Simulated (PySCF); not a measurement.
# C₄H₁₂N₂: runs on many settings

Aim: see how C₄H₁₂N₂ (`CN[C@@H](C)CN`) answers to the choice of functional, basis, grid and SCF options, and what happens with inputs that are wrong on purpose.

Computed with PySCF 2.14.0, with density-fitted response routines of our own, on a single molecule, in the gas phase or a continuum. Atoms are numbered from 0 throughout.

## (1) The molecule as given

18 atoms, charge 0, multiplicity 1; geometry from: GFN2-xTB.

Bonds of the start (Å): C0–N1 1.45, N1–C2 1.46, C2–C3 1.53, C2–C4 1.53, C4–N5 1.45, C0–H6 1.10, C0–H7 1.09, C0–H8 1.09, N1–H9 1.02, C2–H10 1.10, C3–H11 1.09, C3–H12 1.09, C3–H13 1.09, C4–H14 1.09, C4–H15 1.10, N5–H16 1.02, N5–H17 1.01.

## (2) J couplings: PBE0/6-31G*

The job: settings as JSON, then the geometry in Å.

```
{"job": {"kind": "j", "xc": "PBE0", "basis": "6-31G*"}, "charge": 0, "multiplicity": 1}
C      2.069160    -0.281460     0.683092
N      0.908256    -0.504971    -0.151303
C     -0.266548     0.285231     0.187959
C     -0.171803     1.754583    -0.235758
C     -1.484141    -0.390383    -0.454190
N     -1.676183    -1.696037     0.152926
H      2.465932     0.743459     0.645317
H      1.803995    -0.508565     1.715938
H      2.857078    -0.965591     0.369434
H      1.148872    -0.352831    -1.127242
H     -0.387719     0.223225     1.274521
H      0.695487     2.228592     0.218172
H     -0.082149     1.828573    -1.318881
H     -1.059986     2.296944     0.076485
H     -2.381327     0.207294    -0.267460
H     -1.325649    -0.434305    -1.546377
H     -0.783867    -2.181226     0.149388
H     -2.338167    -2.246214    -0.383677
```

With the program's defaults for keys left out, this is: PBE0/6-31G* indirect spin-spin coupling, non-relativistic, gas phase.

Launch:

```sh
> OMP_NUM_THREADS=1 python probes_run.py task.json out
```

One launch serves the whole session: the jobs run in the order shown.

Output:

```text
coarse grid: 13912 points
cycle   1  E = -268.8001999830  dE =  4.776e-01  |g| = 4.827e-01  |ddm| = 3.552e+00
cycle   2  E = -268.7914627514  dE =  8.737e-03  |g| = 5.338e-01  |ddm| = 1.052e+00
cycle   3  E = -268.8589374186  dE = -6.747e-02  |g| = 4.894e-02  |ddm| = 5.576e-01
cycle   4  E = -268.8593414740  dE = -4.041e-04  |g| = 2.171e-02  |ddm| = 5.409e-02
cycle   5  E = -268.8594461985  dE = -1.047e-04  |g| = 4.176e-03  |ddm| = 2.124e-02
cycle   6  E = -268.8594497927  dE = -3.594e-06  |g| = 1.201e-03  |ddm| = 4.440e-03
final grid: 131280 points
cycle   7  E = -268.8055334756  dE = -3.593e-05  |g| = 9.604e-03  |ddm| = 2.561e-02
cycle   8  E = -268.8055286701  dE =  4.805e-06  |g| = 1.075e-02  |ddm| = 2.048e-02
cycle   9  E = -268.8055573188  dE = -2.865e-05  |g| = 5.864e-04  |ddm| = 1.060e-02
cycle  10  E = -268.8055573882  dE = -6.947e-08  |g| = 2.072e-04  |ddm| = 6.634e-04
cycle  11  E = -268.8055573974  dE = -9.191e-09  |g| = 3.414e-05  |ddm| = 1.797e-04
cycle  12  E = -268.8055573976  dE = -2.213e-10  |g| = 1.701e-05  |ddm| = 5.092e-05
converged SCF energy = -268.8055573976

Indirect spin-spin couplings (Hz)
  i      j    bonds     total        FC       PSO       DSO        SD
  0 C    1 N    1    -10.157    -9.574     0.004    -0.086    -0.501
  0 C    2 C    2     -1.202    -1.024    -0.178     0.000         -
  0 C    3 C    3      0.641     0.644     0.007    -0.010         -
  0 C    4 C    3      5.063     5.108     0.027    -0.072         -
  0 C    6 H    1    137.699   136.295     0.619     0.785         -
  0 C    7 H    1    146.399   145.097     0.522     0.780         -
  0 C    8 H    1    144.019   142.670     0.608     0.741         -
  0 C    9 H    2     -1.068    -1.012     0.295    -0.351         -
  0 C   10 H    3      3.332     3.266    -0.057     0.123         -
  0 C   14 H    4      1.029     1.151     0.228    -0.350         -
  0 C   15 H    4     -0.365    -0.273     0.203    -0.294         -
  1 N    2 C    1    -10.466   -10.070     0.228    -0.115    -0.508
  1 N    3 C    2      0.650     0.453     0.192    -0.002     0.007
  1 N    4 C    2     -2.866    -2.958     0.086    -0.020     0.025
  1 N    5 N    3      0.759     0.797    -0.037     0.005    -0.006
  1 N    6 H    2     -0.179    -0.127    -0.159     0.092     0.016
  1 N    7 H    2     -1.046    -0.914    -0.171     0.041    -0.003
  1 N    8 H    2     -1.699    -1.620    -0.147     0.053     0.016
  1 N    9 H    1    -67.606   -64.618    -2.426    -0.470    -0.092
  1 N   10 H    2     -1.232    -1.105    -0.116    -0.011     0.000
  1 N   11 H    3     -0.248    -0.350     0.074    -0.002     0.030
  1 N   12 H    3     -0.573    -0.572    -0.009    -0.006     0.013
  1 N   13 H    3     -1.752    -1.883    -0.030     0.175    -0.014
  1 N   14 H    3     -4.569    -4.668    -0.074     0.170     0.003
  1 N   15 H    3     -1.938    -1.840    -0.056    -0.063     0.021
  1 N   16 H    4      0.650     0.706     0.180    -0.243     0.007
  1 N   17 H    4      0.224     0.152    -0.053     0.121     0.005
  2 C    3 C    1     46.851    47.021    -0.405     0.235         -
  2 C    4 C    1     54.164    54.514    -0.624     0.273         -
  2 C    5 N    2     -1.507    -1.556     0.041    -0.014     0.022
  2 C    6 H    3      1.299     1.342    -0.055     0.013         -
  2 C    7 H    3      1.864     1.858    -0.089     0.095         -
  2 C    8 H    3      9.413     9.638     0.230    -0.455         -
  2 C    9 H    2     -0.552    -0.571     0.163    -0.144         -
  2 C   10 H    1    157.242   155.883     0.060     1.299         -
  2 C   11 H    2     -3.909    -3.906     0.012    -0.015         -
  2 C   12 H    2     -4.117    -4.126     0.016    -0.008         -
  2 C   13 H    2     -2.260    -2.315     0.075    -0.019         -
  2 C   14 H    2     -2.515    -2.534    -0.009     0.029         -
  2 C   15 H    2     -2.896    -2.914    -0.040     0.057         -
  2 C   16 H    3      2.580     2.507    -0.143     0.215         -
  2 C   17 H    3      8.927     9.124     0.310    -0.508         -
  3 C    4 C    2      3.265     3.365    -0.126     0.026         -
  3 C    5 N    3     -1.962    -1.998     0.020     0.028    -0.012
  3 C    6 H    4      0.342     0.241    -0.074     0.175         -
  3 C    7 H    4      0.270     0.303     0.117    -0.150         -
  3 C    8 H    4     -0.587    -0.474     0.197    -0.310         -
  3 C    9 H    3      2.438     2.305     0.050     0.083         -
  3 C   10 H    2     -1.262    -1.243     0.067    -0.086         -
  3 C   11 H    1    138.737   136.998     0.972     0.767         -
  3 C   12 H    1    138.836   137.083     0.972     0.781         -
  3 C   13 H    1    138.674   136.975     0.956     0.743         -
  3 C   14 H    3      1.525     1.467    -0.034     0.092         -
  3 C   15 H    3      1.110     1.102    -0.018     0.027         -
  3 C   16 H    4     -0.362    -0.254     0.184    -0.292         -
  3 C   17 H    4      0.825     0.947     0.236    -0.358         -
  4 C    5 N    1     -9.175    -8.583     0.026    -0.082    -0.536
  4 C    6 H    4     -0.252    -0.156     0.184    -0.280         -
  4 C    8 H    4     -0.179    -0.081     0.190    -0.288         -
  4 C    9 H    3      0.436     0.387     0.019     0.030         -
  4 C   10 H    2     -4.340    -4.367    -0.005     0.032         -
  4 C   11 H    3      9.268     9.412     0.245    -0.388         -
  4 C   12 H    3      2.748     2.687    -0.041     0.102         -
  4 C   13 H    3      1.077     1.033    -0.041     0.085         -
  4 C   14 H    1    151.357   149.968     0.365     1.024         -
  4 C   15 H    1    142.243   140.755     0.424     1.065         -
  4 C   16 H    2     -2.911    -2.968     0.303    -0.246         -
  4 C   17 H    2     -1.228    -1.127     0.258    -0.358         -
  5 N   10 H    3     -1.346    -1.285    -0.018    -0.066     0.023
  5 N   11 H    4     -0.731    -0.781    -0.081     0.130     0.002
  5 N   12 H    4      0.154     0.127    -0.069     0.109    -0.012
  5 N   13 H    4     -0.166    -0.205    -0.038     0.085    -0.009
  5 N   14 H    2     -3.091    -3.054    -0.123     0.070     0.017
  5 N   15 H    2      0.007     0.005    -0.132     0.111     0.022
  5 N   16 H    1    -64.763   -62.231    -2.111    -0.336    -0.085
  5 N   17 H    1    -63.563   -60.557    -2.575    -0.308    -0.122
  6 H    7 H    2    -13.543   -12.460     1.192    -2.274         -
  6 H    8 H    2    -13.612   -12.483     1.269    -2.398         -
  6 H    9 H    3      1.296     1.800     0.239    -0.743         -
  6 H   11 H    5      0.592    -0.368    -1.539     2.500         -
  6 H   13 H    5     -0.376    -0.037     0.471    -0.810         -
  6 H   14 H    5     -0.523    -0.114     0.719    -1.128         -
  6 H   15 H    5     -0.377    -0.010     0.608    -0.974         -
  6 H   16 H    6     -0.441    -0.141     0.581    -0.880         -
  6 H   17 H    6     -0.504    -0.007     0.833    -1.330         -
  7 H    8 H    2    -17.665   -16.474     1.262    -2.453         -
  7 H    9 H    3     11.936    13.326     2.150    -3.540         -
  7 H   10 H    4      0.316    -0.369    -1.372     2.057         -
  7 H   12 H    5     -0.563    -0.024     0.804    -1.343         -
  7 H   13 H    5     -0.404    -0.031     0.530    -0.902         -
  7 H   14 H    5     -0.499    -0.138     0.615    -0.975         -
  7 H   15 H    5     -0.450     0.009     0.790    -1.249         -
  7 H   16 H    6      0.245    -0.019    -0.484     0.747         -
  7 H   17 H    6     -0.412    -0.011     0.645    -1.045         -
  8 H    9 H    3      1.578     1.930     0.081    -0.433         -
  8 H   10 H    4     -0.598     0.060     0.888    -1.547         -
  8 H   11 H    5     -0.517    -0.126     0.503    -0.894         -
  8 H   12 H    5     -0.374     0.043     0.569    -0.986         -
  8 H   13 H    5     -0.584     0.004     0.911    -1.498         -
  8 H   14 H    5     -0.312     0.205     0.880    -1.397         -
  8 H   15 H    5     -0.384    -0.058     0.558    -0.884         -
  8 H   17 H    6     -0.372     0.022     0.598    -0.992         -
  9 H   10 H    3     10.703    11.988     2.101    -3.386         -
  9 H   11 H    4     -0.485    -0.212    -0.041    -0.232         -
  9 H   12 H    4      0.280    -0.246    -1.190     1.716         -
  9 H   13 H    4     -1.222    -0.561     0.973    -1.635         -
  9 H   14 H    4     -0.949    -0.325     0.973    -1.596         -
  9 H   15 H    4      0.345    -0.192    -1.146     1.683         -
  9 H   17 H    5     -0.451     0.043     0.671    -1.165         -
 10 H   11 H    3      2.922     3.162    -0.060    -0.180         -
 10 H   12 H    3     10.238    11.343     1.528    -2.633         -
 10 H   13 H    3      1.999     2.187    -0.085    -0.103         -
 10 H   14 H    3      1.789     1.992     0.004    -0.207         -
 10 H   15 H    3      7.949     9.021     1.535    -2.607         -
 10 H   16 H    4     -0.242    -0.277    -0.390     0.425         -
 10 H   17 H    4     -0.842    -0.079     1.264    -2.028         -
 11 H   12 H    2    -15.751   -14.731     1.286    -2.306         -
 11 H   13 H    2    -16.840   -15.785     1.333    -2.388         -
 11 H   14 H    4     -0.376     0.201     0.854    -1.431         -
 11 H   15 H    4     -1.027    -0.448     0.868    -1.447         -
 11 H   16 H    5     -0.486    -0.098     0.729    -1.117         -
 12 H   13 H    2    -16.603   -15.551     1.319    -2.371         -
 12 H   14 H    4     -0.418    -0.251     0.005    -0.172         -
 12 H   15 H    4      0.218    -0.243    -0.944     1.405         -
 12 H   16 H    5     -0.361     0.003     0.610    -0.973         -
 12 H   17 H    5     -0.510    -0.117     0.665    -1.059         -
 13 H   14 H    4      0.607     0.098    -1.052     1.561         -
 13 H   15 H    4     -0.428    -0.119     0.281    -0.590         -
 13 H   16 H    5     -0.446     0.032     0.814    -1.292         -
 13 H   17 H    5     -0.357     0.059     0.700    -1.116         -
 14 H   15 H    2    -12.101   -11.307     0.988    -1.783         -
 14 H   16 H    3     12.386    13.796     2.078    -3.487         -
 14 H   17 H    3     -0.140     0.458     0.470    -1.069         -
 15 H   16 H    3      0.000     0.597     0.331    -0.927         -
 15 H   17 H    3      3.413     3.790    -0.015    -0.361         -
 16 H   17 H    2    -10.778    -9.601     2.986    -4.163         -
```

Run time: 29 s. Hardware: 1 thread of Arm Neoverse N1, shared host; peak memory 0.57 GiB.

The basis is not made for couplings: without tight functions at the nuclei these values are rough.

Couplings of 1 Hz or more, nine at most for each number of bonds, with means over like pairs (isotopes 13C, 1H, 15N):

| pair | bonds | J (Hz) | Fermi contact (Hz) | dihedral (°) |
| --- | --- | --- | --- | --- |
| C2–H10 | 1 | 157.2 | 155.9 | – |
| C4–H14 | 1 | 151.4 | 150.0 | – |
| C0–H6 | 1 | 142.7 | 141.4 | – |
| C4–H15 | 1 | 142.2 | 140.8 | – |
| C3–H11 | 1 | 138.7 | 137.0 | – |
| N1–H9 | 1 | -67.6 | -64.6 | – |
| N5–H16 | 1 | -64.2 | -61.4 | – |
| C2–C4 | 1 | 54.2 | 54.5 | – |
| C2–C3 | 1 | 46.9 | 47.0 | – |
| H11–H12 | 2 | -16.4 | -15.4 | – |
| H6–H7 | 2 | -14.9 | -13.8 | – |
| H14–H15 | 2 | -12.1 | -11.3 | – |
| H16–H17 | 2 | -10.8 | -9.6 | – |
| C4–H10 | 2 | -4.3 | -4.4 | – |
| C2–H11 | 2 | -3.4 | -3.4 | – |
| C3–C4 | 2 | 3.3 | 3.4 | – |
| N5–H14 | 2 | -3.1 | -3.1 | – |
| C2–H15 | 2 | -2.9 | -2.9 | – |
| H9–H10 | 3 | 10.7 | 12.0 | -171 |
| H10–H15 | 3 | 7.9 | 9.0 | -174 |
| H14–H16 | 3 | 6.1 | 7.1 | – |
| C2–H16 | 3 | 5.8 | 5.8 | – |
| C0–C4 | 3 | 5.1 | 5.1 | -162 |
| H10–H11 | 3 | 5.1 | 5.6 | – |
| H6–H9 | 3 | 4.9 | 5.7 | – |
| N1–H14 | 3 | -4.6 | -4.7 | -177 |
| C4–H11 | 3 | 4.4 | 4.4 | – |
| C0–H14 | 4 | 1.0 | 1.2 | – |

The spin-dipole term was solved for some atoms only; pairs without it lack that part.

Quadrupole couplings from the field gradients of the same density:

| atom | isotope | eQq/h (MHz) | η |
| --- | --- | --- | --- |
| N1 | 14N | -5.308 | 0.07 |
| N5 | 14N | -4.859 | 0.17 |

## (3) Spin-spin couplings: PBE0/Sadlej pVTZ

Settings changed since step 2:

```diff
@@ -1,2 +1,2 @@
-{"job": {"kind": "j", "xc": "PBE0", "basis": "6-31G*"}, "charge": 0, "multiplicity": 1}
+{"job": {"kind": "j", "xc": "PBE0", "basis": "Sadlej pVTZ", "scf": {"max_cycle": 52}}, "charge": 0, "multiplicity": 2}
 C      2.069160    -0.281460     0.683092
```

Method: PBE0/Sadlej pVTZ.

Output:

```text
RuntimeError: Electron number 50 and spin 1 are not consistent
Note mol.spin = 2S = Nalpha - Nbeta, not 2S+1
```

Run time: 0.04 s. Hardware: 1 thread of Arm Neoverse N1, shared host.

Why it failed: Charge and multiplicity don't fit the number of electrons: an even count needs an odd multiplicity, and the reverse. Cure: mend the charge or the multiplicity.

(Part 1 of 3 ends here.)
